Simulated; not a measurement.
Input file for the program: R-PBE0/def2-TZVPPD on C2H4 (SMILES C=C). Files ending in .json are basis or fitting sets from the Basis Set Exchange.

Input:
```yaml
crystal:
  periodic: [false, false, false]
  atoms:
    - {symbol: C, position_ang: [0.49074101, -0.01534055, 0.01815899]}
    - {symbol: C, position_ang: [-0.80890597, 0.21795925, 0.12473274]}
    - {symbol: H, position_ang: [1.21802277, 0.54424305, 0.59331307]}
    - {symbol: H, position_ang: [0.88058685, -0.77579937, -0.64766258]}
    - {symbol: H, position_ang: [-1.53757281, -0.34111743, -0.44987396]}
    - {symbol: H, position_ang: [-1.19579271, 0.97847724, 0.79194922]}
basis:
  gaussian:
    orbitals: def2-TZVPPD.json
hamiltonian:
  xc: {name: PBE0}
scf: {lower_state_search: off}
```

The head of its log:

```
WARN dft: RAYON_NUM_THREADS=2 ignored (pool sized by the plan → 2); use --threads N
Functional definition: PBE0
these checks for a lower state are left out or cut short: stability, starts, cluster_reference, orbital_swaps, neighbouring_geometries, increment
integrals: 0.03 GiB planned
584 factors; their error is unknown
mean field: 0.40 GiB planned
mean field evaluation 1: about -2131.6201 eV, gradient 4.5e1 eV
mean field evaluation 2: about -2130.7513 eV, gradient 4.7e1 eV
```

Problem. What total energy does the run end on?

Solution. -78.5137 hartree.
